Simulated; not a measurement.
Input file for the program: U-CCSD(T)/6-31G on SiO, a point of a bond scan (R = 3.480 Å).

Input:
```yaml
crystal:
  periodic: [false, false, false]
  atoms:
    - {symbol: Si, position_ang: [-0.00000000, -0.00000000, -0.55023826]}
    - {symbol: O, position_ang: [0.00000000, 0.00000000, 2.93001875]}
basis:
  gaussian:
    orbitals: 6-31G
correlation: {method: ccsd_t, electrons: outside_noble_gas}
scf: {omitted_lower_state_checks: [cluster_reference]}
magnetization: {spin_polarized: true, initial_magnetization: 0}
```

Task: Give the final energy of this run.

Result: -363.6947 hartree (reference determinant -363.6114, T1 diagnostic 0.013). Its determinant has ⟨S²⟩ = 2.00, a mixture of spin states.
